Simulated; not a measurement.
# α-phase B: cohesive energy by level of theory

No measured value is used here.

```csv
level (code),value (eV/atom),cell (Å³/atom)
LDA,7.15,6.99
PBE,6.25,7.24
PBEsol,6.68,7.15
r²SCAN,6.19,7.22
HSE06,6.21,7.15
```

Each level is taken at its own relaxed cell. Cutoffs and k meshes differ between the levels. The program's density-functional and Hartree–Fock values are scalar-relativistic unless marked +SOC, with PAW data made under PBE.

The program is a quantum-chemistry and plane-wave code.
